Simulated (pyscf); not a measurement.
Substitution at O: HO–SiH₂–F + H• → HO–SiH₂–F + H•

Gas phase, doublet surface, charge 0. Bonds broken: O1–H4. Bonds formed: O1–H7. Single points on ωB97X-D3(BJ)/def2-SVP structures (PySCF, gas phase). Correlated levels are frozen-core, on RHF or UHF. ΔMP2 is the change of the MP2 total energy from the triple- to the quadruple-zeta basis.

Transition state (Å):

```xyz
7

O     -1.6119    -0.7080    -0.0932
Si    -0.0047    -0.4855     0.5097
F     -0.0044     0.6320     1.6826
H     -1.8590     0.0280    -0.9224
H      0.8332    -0.0022    -0.6051
H      0.4436    -1.7711     1.0796
H     -2.1872    -1.4829     0.5055
```

One imaginary mode, 2747i cm⁻¹; descent along it reached the two sides named.

```tsv
bond	change	reactant side (Å)	saddle	product side
O1–H4	breaks	0.962	1.136	3.2
O1–H7	forms	3.2	1.136	0.963
```

Electronic energies relative to the separated reactants (kcal/mol):

| level | barrier | reaction energy | reverse barrier |
|---|---|---|---|
| ωB97X-D3(BJ)/def2-TZVP | 34.5 | 0.0 | 34.5 |
| PBE/def2-TZVP | 21.7 | 0.0 | 21.7 |
| r²SCAN/def2-TZVP | 24.5 | 0.0 | 24.5 |
| B3LYP-D3(BJ)/def2-TZVP | 25.5 | 0.0 | 25.5 |
| PBE0-D3(BJ)/def2-TZVP | 27.8 | 0.0 | 27.8 |
| M06-2X/def2-TZVP | 31.2 | 0.0 | 31.2 |
| ωB97M-D3(BJ)/def2-TZVP | 30.9 | 0.0 | 30.9 |
| HF/def2-TZVP | 53.7 | 0.0 | 53.7 |
| MP2/def2-QZVPP | 35.2 | 0.0 | 35.2 |
| CCSD/def2-TZVPP | 35.7 | 0.0 | 35.7 |
| CCSD(T)/def2-TZVPP | 33.8 | 0.0 | 33.8 |
| CCSD(T)/def2-TZVPP + ΔMP2(QZVPP) | 32.2 | 0.0 | 32.2 |

With CCSD(T)/def2-TZVPP + ΔMP2(QZVPP) energies and thermal terms (ideal gas, 1 atm, RRHO with modes under 100 cm⁻¹ raised to 100, one conformer, R ln 2 for chiral ones without a mode under 150 cm⁻¹), in kcal/mol:

```json
[
 {"T (K)": "298", "ΔH‡": "28.9", "ΔG‡": "35.7", "ΔH": "0.0", "ΔG": "0.0"},
 {"T (K)": "600", "ΔH‡": "28.7", "ΔG‡": "42.7", "ΔH": "0.0", "ΔG": "0.0"},
 {"T (K)": "900", "ΔH‡": "28.7", "ΔG‡": "49.7", "ΔH": "0.0", "ΔG": "0.0"},
 {"T (K)": "1200", "ΔH‡": "28.7", "ΔG‡": "56.7", "ΔH": "0.0", "ΔG": "0.0"}
]
```

The same reactants have a lower exit, to HO–SiH•–F + H₂ (barrier +6.8 kcal/mol at ωB97M-D3(BJ)/def2-TZVP, against +30.9 kcal/mol here). One saddle was located; it need not be the lowest between these sides. The angle at the attacked O is 136°. The CCSD(T) − MP2 part came from the unnamed code, without density fitting, on the same reference.
